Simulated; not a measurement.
Reaction: C2H4Cl2 (1,1-dichloroethane, SMILES CC(Cl)Cl) → C2H4Cl (SMILES C[CH]Cl, doublet) + Cl (doublet) (the C-Cl bond breaks)
Each species at its own B3LYP-D3(BJ)/def2-TZVP minimum.

Quantity: bond dissociation energy (electronic), in kJ/mol. Radicals and triplets start from unrestricted determinants; spin-orbit coupling is neglected. CBS(X,Y): correlation extrapolated as X^-3, Hartree-Fock from the larger set. A bracket is a step between two methods taken in the basis named. Functionals run without relativity, which enters their misses. Double hybrids freeze cores in their MP2 part. '+ core + X2C': CCSD(T) terms for core correlation (cc-pwCVTZ, 1s frozen past Ne) and scalar relativity (cc-pVTZ-DK).

CCSD(T)/CBS(cc-pV(T+d)Z,cc-pV(Q+d)Z) + [CCSDT(Q) - CCSD(T)]/cc-pV(D+d)Z + core + X2C gives 347.2 kJ/mol.

Task: How far off this value is PBE/def2-TZVPD, in which direction, and which of these levels come nearer: r2SCAN/def2-TZVPD, wB97M-V/def2-TZVPD, B2PLYP/def2-TZVPD, CCSD(T)/CBS(cc-pV(T+d)Z,cc-pV(Q+d)Z) + core + X2C?

Result: PBE gives 339.7 kJ/mol, 7.5 kJ/mol below it. Differences of the others: r2SCAN/def2-TZVPD -22.2; wB97M-V/def2-TZVPD -1.4; B2PLYP/def2-TZVPD -21.5; CCSD(T)/CBS(cc-pV(T+d)Z,cc-pV(Q+d)Z) + core + X2C 0.0 kJ/mol. Nearer than PBE: wB97M-V/def2-TZVPD, CCSD(T)/CBS(cc-pV(T+d)Z,cc-pV(Q+d)Z) + core + X2C.
